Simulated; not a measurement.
Program: an electronic-structure code.

Input file:

```yaml
crystal:
  periodic: [false, false, false]
  atoms:
    - { symbol: O, position_ang: [-1.403227, -1.309733, -0.013103] }
    - { symbol: C, position_ang: [-0.368691, -0.628305, -0.683413] }
    - { symbol: C, position_ang: [0.482243, 0.197016, 0.252655] }
    - { symbol: S, position_ang: [1.053109, -0.625857, 1.716041] }
    - { symbol: C, position_ang: [0.871468, 1.454821, 0.024638] }
    - { symbol: Cl, position_ang: [0.501675, 2.340526, -1.422175] }
    - { symbol: H, position_ang: [-2.052859, -0.659407, 0.282063] }
    - { symbol: H, position_ang: [0.262114, -1.403626, -1.145599] }
    - { symbol: H, position_ang: [-0.752676, 0.017116, -1.489041] }
    - { symbol: H, position_ang: [-0.007755, -1.459392, 1.766471] }
    - { symbol: H, position_ang: [1.479899, 2.019842, 0.732063] }
basis:
  gaussian: { orbitals: def2-SVP }
hamiltonian:
  xc: cam_b3lyp
neb:
  order_check: false
  images: 7
  f_tol: 0.05
  max_iterations: 8
  max_displacement: 0.02
  optimiser: quickmin
  final_atoms:
    - { symbol: O, position_ang: [-0.54843799, -1.75489943, -0.84068542] }
    - { symbol: C, position_ang: [-0.74693947, -0.38334416, -0.65214727] }
    - { symbol: C, position_ang: [0.29520126, 0.23689421, 0.2436426] }
    - { symbol: S, position_ang: [0.51580922, -0.53872155, 1.83905059] }
    - { symbol: C, position_ang: [1.11607546, 1.24099524, -0.06859188] }
    - { symbol: Cl, position_ang: [1.15320349, 2.01967595, -1.61311507] }
    - { symbol: H, position_ang: [-0.35684297, -2.14341809, 0.02478923] }
    - { symbol: H, position_ang: [-0.71479688, 0.10016703, -1.6373238] }
    - { symbol: H, position_ang: [-1.74517014, -0.16768004, -0.21454541] }
    - { symbol: H, position_ang: [-0.73823615, -0.31450686, 2.29600912] }
    - { symbol: H, position_ang: [1.83543417, 1.6478387, 0.64351732] }
  initial_path: idpp
```

Launched with:

```bash
$ dft run input.yaml --threads 2 --pin off --max-ram 3072MiB --backend cpu --events-out ev --progress --plain --runs-dir out
```

Task: Does this input run?

Result: The input was rejected before any iteration.

```
Error: YAML parse error: error: line 25 column 14: unknown variant `quickmin`, expected one of quadratic_models, fire, lbfgs
  --> <input>:25:14
   |
23 |   max_iterations: 8
24 |   max_displacement: 0.02
25 |   optimiser: quickmin
   |              ^ unknown variant `quickmin`, expected one of quadratic_models, fire, lbfgs
26 |   final_atoms:
27 |     - { symbol: O, position_ang: [-0.54843799, -1.75489943, -0.84068542] }
```

Time and hardware: the CAM-B3LYP/def2-SVP path search behind this (11 atoms in its input) lasted 0.02 s of wall time on 2 threads of Arm Neoverse V1. The host was shared with other jobs. The program was a development build.
